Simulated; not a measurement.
The input, for the program:

```yaml
crystal:
  periodic: [false, false, false]
  atoms:
    - {symbol: Al, position_ang: [0.000000, -0.105360, 1.238962]}
    - {symbol: P, position_ang: [0.000000, 0.053345, -1.141987]}
    - {symbol: H, position_ang: [0.000000, 1.181096, 1.927230]}
basis:
  gaussian: {orbitals: "6-31G*"}
magnetization: {spin_polarized: false, initial_magnetization: 3}
correlation: {method: fic_mrcisd_q_relaxed, electrons: outside_noble_gas, active_space: {window: {electrons: 7, orbitals: 6}}}
accuracy: high
scf: {lower_state_search: light}
nroots: 3
```

```sh
$ dft run in.yaml --threads 1 --pin off --events-out ev --progress --plain --max-ram 2393MiB
```

(1) One thing in this input was set wrong on purpose, beside settings that are merely unusual. What is the gravest fault, and what does the program do?

Answers

(1) Unknown input key. How the run ends: refused.
```
Error: YAML parse error: error: line 13 column 1: unknown field `nroots`, expected one of crystal, accuracy, basis, kpoints, hamiltonian, magnetization, projection, total_charge, correlation, batch, efield, external_charges, scf, relax, neb, saddle, md, ramp, phonons, dielectric, real_time, elastic, magnetic_configurations, gw, evaluate, workflow, output, checkpoint, execution
  --> <input>:13:1
   |
11 | accuracy: high
12 | scf: {lower_state_search: light}
13 | nroots: 3
   | ^ unknown field `nroots`, expected one of crystal, accuracy, basis, kpoints, hamiltonian, magnetization, projection, total_charge, correlation, batch, efield, external_charges, scf, relax, neb, saddle, md, ramp, phonons, dielectric, real_time, elastic, magnetic_configurations, gw, evaluate, workflow, output, checkpoint, execution
```

Time and hardware: the run behind this (3 atoms in its input) lasted 0.03 s of wall time on one thread of Arm Neoverse V2. The host was shared with other jobs. The program was a development build.
